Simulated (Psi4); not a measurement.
# One shape, several levels: doublet [C3H2N2]+

Wanted: a comparison of 6 runs (U-wB97X/cc-pVDZ, UB3LYP/cc-pVDZ, UM06-L/cc-pVDZ, UPBE/cc-pVDZ, UPBE0/cc-pVDZ, USVWN5/cc-pVDZ) of doublet [C3H2N2]+. 

Program for the calculation: Psi4 1.11.

### Step 1. The structure to begin with

[C3H2N2]+ has 7 atoms, charge +1, and is taken as a doublet. As SMILES of the parent species, `N#CCC#N`. The coordinates come from a PBE0-D4/def2-TZVP relaxation. That shape belongs to the parent species and isn't relaxed for this state.

Bond lengths: N1–C2 1.147 Å, C2–C3 1.458 Å, C3–C4 1.458 Å, C4–N5 1.147 Å, C3–H6 1.094 Å, C3–H7 1.094 Å. Angles: N1–C2–C3 178.6°, C2–C3–C4 112.8°, C3–C4–N5 178.6°, C2–C3–H6 109.1°, C2–C3–H7 109.1°, C4–C3–H6 109.1°, C4–C3–H7 109.1°, H6–C3–H7 107.4°.

### Step 2. The energy at U-wB97X/cc-pVDZ (run 1)

File c3h2n2.inp:

```
memory 2200 MB

molecule {
  1 2
  N     -0.585650    -2.221530     0.657900
  C     -0.391150    -1.105540     0.475580
  C     -0.162590     0.319800     0.272420
  C      0.648110     0.600020    -0.906290
  N      1.284310     0.847250    -1.828590
  H      0.334090     0.732850     1.155760
  H     -1.127130     0.827150     0.173200
  symmetry c1
}

set {
  basis cc-pVDZ
  reference uks
  puream true
  e_convergence 1e-09
  d_convergence 1e-08
  scf_type pk
  dft_radial_points 99
  dft_spherical_points 590
  maxiter 100
}

energy_value, wavefunction = energy("wb97x", return_wfn=True)
```

Launch:

```console
$ psi4 -n 1 c3h2n2.inp c3h2n2.out
```

c3h2n2.out:

```text
[...]
  Running in c1 symmetry.
[...]
  Nuclear repulsion =  125.494772489757111
[...]
  Multiplicity = 2
[...]
  Nalpha       = 17
  Nbeta        = 16
[...]
    Number of basis functions: 80
[...]
   @UKS iter   1:  -224.32942809802162   -5.52444e-01   6.20347e-03 DIIS/ADIIS
[...]
   @UKS iter  16:  -224.46561270394253   -1.47793e-12   9.13563e-09 DIIS
[...]
   @S^2 Observed:                7.677462364E-01
[...]
  @UKS Final Energy:  -224.46561270394253
   => Energetics <=
    Nuclear Repulsion Energy =            125.4947724897571106
    One-Electron Energy =                -541.5581502264869869
    Two-Electron Energy =                 212.9307096177835490
    DFT Exchange-Correlation Energy =     -21.3329445849962021
    Empirical Dispersion Energy =           0.0000000000000000
    VV10 Nonlocal Energy =                  0.0000000000000000
    Total Energy =                       -224.4656127039425257
[...]
 Multipole Moments:
 ------------------------------------------------------------------------------------
     Multipole            Electronic (a.u.)      Nuclear  (a.u.)        Total (a.u.)
 ------------------------------------------------------------------------------------
 L = 1.  Multiply by 2.5417464519 to convert [e a0] to [Debye]
 Dipole X            :          0.4769232           -1.0318886           -0.5549654
 Dipole Y            :         -0.9381510            2.0298453            1.0916942
 Dipole Z            :         -0.7993104            1.7292235            0.9299130
 Magnitude           :                                                    1.5376999
[...]
```

It took 43 s on 1 thread of AMD EPYC 7R43 (Zen 3), shared host; peak memory 1.2 GiB.

### Step 3. Energy and gradient at UB3LYP/cc-pVDZ (run 2)

File c3h2n2.xyz:

```xyz
7
C3H2N2
N     -0.585650    -2.221530     0.657900
C     -0.391150    -1.105540     0.475580
C     -0.162590     0.319800     0.272420
C      0.648110     0.600020    -0.906290
N      1.284310     0.847250    -1.828590
H      0.334090     0.732850     1.155760
H     -1.127130     0.827150     0.173200
```

File c3h2n2.py:

```python
import psi4

psi4.set_memory(2200000000)
psi4.set_num_threads(1)
psi4.core.set_output_file('run.log', False)

with open('c3h2n2.xyz') as f:
    atoms = ''.join(f.readlines()[2:])
geom = psi4.geometry('1 2\n' + atoms + 'symmetry c1\nno_reorient\nno_com')

psi4.set_options({
    'basis': 'cc-pVDZ',
    'reference': 'uks',
    'puream': True,
    'e_convergence': 1e-09,
    'd_convergence': 1e-08,
    'scf_type': 'pk',
    'dft_radial_points': 99,
    'dft_spherical_points': 590,
    'maxiter': 100,
})

energy_value, wavefunction = psi4.gradient('b3lyp', return_wfn=True)
psi4.oeprop(wavefunction, 'MAYER_INDICES', 'WIBERG_LOWDIN_INDICES', 'MULLIKEN_CHARGES', title='B3LYP')
print('gradient / Eh bohr^-1')
print(energy_value.np.round(6))
print(f'energy = {wavefunction.energy():.10f} Eh')
```

Launch:

```console
$ python c3h2n2.py
```

run.log:

```text
[...]
  Running in c1 symmetry.
[...]
  Nuclear repulsion =  125.494772489757111
[...]
  Multiplicity = 2
[...]
  Nalpha       = 17
  Nbeta        = 16
[...]
    Number of basis functions: 80
[...]
   @UKS iter   1:  -224.40500839508866   -1.97717e-01   6.56412e-03 ADIIS/DIIS
[...]
   @UKS iter  15:  -224.54408794280579   -1.80194e-11   9.71051e-09 DIIS
[...]
   @S^2 Observed:                7.566417328E-01
[...]
  @UKS Final Energy:  -224.54408794280579
   => Energetics <=
    Nuclear Repulsion Energy =            125.4947724897571106
    One-Electron Energy =                -541.6755283035274715
    Two-Electron Energy =                 216.1908521108098569
    DFT Exchange-Correlation Energy =     -24.5541842398452737
    Empirical Dispersion Energy =           0.0000000000000000
    VV10 Nonlocal Energy =                  0.0000000000000000
    Total Energy =                       -224.5440879428057883
[...]
  -Total Gradient:
     Atom            X                  Y                   Z
    ------   -----------------  -----------------  -----------------
       1        0.014821589989     0.083940903300    -0.013996130123
       2       -0.013338273550    -0.091752592293     0.011039707770
       3       -0.016579407356     0.032611193565     0.027787083441
       4        0.052061426940     0.015581023815    -0.075922811174
       5       -0.047865656414    -0.018938812638     0.069360288823
       6       -0.003515563769    -0.010140038136    -0.015159771118
       7        0.014413201605    -0.011296403033    -0.003103884520
[...]
```

On the terminal:

```text
gradient / Eh bohr^-1
[[ 0.014822  0.083941 -0.013996]
 [-0.013338 -0.091753  0.01104 ]
 [-0.016579  0.032611  0.027787]
 [ 0.052061  0.015581 -0.075923]
 [-0.047866 -0.018939  0.06936 ]
 [-0.003516 -0.01014  -0.01516 ]
 [ 0.014413 -0.011296 -0.003104]]
energy = -224.5440879428 Eh
```

Wall time 49 s (1 thread of AMD EPYC 7R43 (Zen 3), shared host); peak memory 1.1 GiB.

Runs 3 to 5 aren't shown in full; the table further down has their settings and results.

### Step 4. Energy and gradient at USVWN5/cc-pVDZ (run 6)

c3h2n2.xyz is that of step 3.

File calc.py:

```python
import psi4

psi4.set_memory('2200 MB')
psi4.set_num_threads(1)
psi4.set_output_file('c3h2n2.out', False)

with open('c3h2n2.xyz') as f:
    atoms = ''.join(f.readlines()[2:])
mol = psi4.geometry('1 2\n' + atoms + 'symmetry c1\nno_reorient\nno_com')

psi4.set_options({
    'basis': 'cc-pVDZ',
    'reference': 'uks',
    'puream': True,
    'e_convergence': 1e-09,
    'd_convergence': 1e-08,
    'scf_type': 'pk',
    'dft_radial_points': 99,
    'dft_spherical_points': 590,
    'maxiter': 100,
})

energy_value, wavefunction = psi4.gradient("scf", dft_functional={"name": "SVWN5", "x_functionals": {"LDA_X": {}}, "c_functionals": {"LDA_C_VWN": {}}}, return_wfn=True)
print('gradient / Eh bohr^-1')
print(energy_value.np.round(6))
print(f'energy = {wavefunction.energy():.10f} Eh')
for k, v in sorted(psi4.core.scalar_variables().items()):
    print(f'{k:45s} {v:18.10f}')
```

Launch:

```console
$ python calc.py
```

c3h2n2.out:

```text
[...]
  Running in c1 symmetry.
[...]
  Nuclear repulsion =  125.494772489757111
[...]
  Multiplicity = 2
[...]
  Nalpha       = 17
  Nbeta        = 16
[...]
    Number of basis functions: 80
[...]
   @UKS iter   1:  -222.41179785359552    2.92590e-02   7.35693e-03 DIIS/ADIIS
[...]
   @UKS iter  19:  -222.59125478208207   -1.51772e-11   9.10073e-09 DIIS
[...]
   @S^2 Observed:                7.512828245E-01
[...]
  @UKS Final Energy:  -222.59125478208207
   => Energetics <=
    Nuclear Repulsion Energy =            125.4947724897571106
    One-Electron Energy =                -541.6669042578306517
    Two-Electron Energy =                 221.9387011499877076
    DFT Exchange-Correlation Energy =     -28.3578241639962521
    Empirical Dispersion Energy =           0.0000000000000000
    VV10 Nonlocal Energy =                  0.0000000000000000
    Total Energy =                       -222.5912547820820748
[...]
  -Total Gradient:
     Atom            X                  Y                   Z
    ------   -----------------  -----------------  -----------------
       1        0.016927562011     0.095795982871    -0.015996343577
       2       -0.017390963492    -0.112525200210     0.015084757422
       3       -0.023700723694     0.046612164003     0.039711719151
       4        0.063942765488     0.020963834977    -0.093072291446
       5       -0.054627498938    -0.021639509925     0.079155142640
       6       -0.006368108713    -0.013712055419    -0.021712897259
       7        0.021214543949    -0.015490452127    -0.003166036357
[...]
```

On the terminal:

```text
gradient / Eh bohr^-1
[[ 0.016928  0.095796 -0.015996]
 [-0.017391 -0.112525  0.015085]
 [-0.023701  0.046612  0.039712]
 [ 0.063943  0.020964 -0.093072]
 [-0.054627 -0.02164   0.079155]
 [-0.006368 -0.013712 -0.021713]
 [ 0.021215 -0.01549  -0.003166]]
energy = -222.5912547821 Eh
CURRENT ENERGY                                   -222.5912547821
CURRENT REFERENCE ENERGY                         -222.5912547821
DD SOLVATION ENERGY                                 0.0000000000
DFT FUNCTIONAL TOTAL ENERGY                      -222.5912547821
DFT TOTAL ENERGY                                 -222.5912547821
DFT VV10 ENERGY                                     0.0000000000
DFT XC ENERGY                                     -28.3578241640
GRID ELECTRONS ALPHA                               17.0000001421
GRID ELECTRONS BETA                                16.0000001600
GRID ELECTRONS TOTAL                               33.0000003021
NUCLEAR REPULSION ENERGY                          125.4947724898
ONE-ELECTRON ENERGY                              -541.6669042578
PCM POLARIZATION ENERGY                             0.0000000000
PE ENERGY                                           0.0000000000
SCF ITERATION ENERGY                             -222.5912547821
SCF ITERATIONS                                     19.0000000000
SCF TOTAL ENERGY                                 -222.5912547821
TWO-ELECTRON ENERGY                               221.9387011500
XC GRID RADIAL POINTS                              99.0000000000
XC GRID SPHERICAL POINTS                          590.0000000000
XC GRID TOTAL POINTS                           385542.0000000000
```

Wall time 37 s (1 thread of AMD EPYC 7R43 (Zen 3), shared host); peak memory 0.53 GiB.

### Step 5. The series

```csv
run,level,task,energy (Eh),HOMO energy (eV),LUMO energy (eV),⟨S²⟩,wall time
1,U-wB97X/cc-pVDZ,energy,-224.465613,-18.18,-12.99,0.768,43 s
2,UB3LYP/cc-pVDZ,gradient,-224.544088,-16.30,-14.75,0.757,49 s
3,UM06-L/cc-pVDZ,gradient,-224.529501,-15.88,-15.27,0.755,1.9 min
4,UPBE/cc-pVDZ,gradient,-224.284870,-15.47,-15.19,0.752,45 s
5,UPBE0/cc-pVDZ,gradient,-224.276064,-16.42,-14.62,0.759,46 s
6,USVWN5/cc-pVDZ,gradient,-222.591255,-15.53,-15.47,0.751,37 s
```

### Step 6. Outcome

| quantity | value |
| --- | --- |
| run 6: total energy | -222.59125 Eh |
| run 6: HOMO energy (highest over α and β) | -15.53 eV |
| run 6: LUMO energy (lowest over α and β) | -15.47 eV |
| run 6: ⟨S²⟩ | 0.751 |
| run 6: largest force on an atom | 5.906 eV/Å |

**Reading.** Totals of different functionals can't be ranked against each other. All runs together took 5.6 min, the longest 1.9 min.
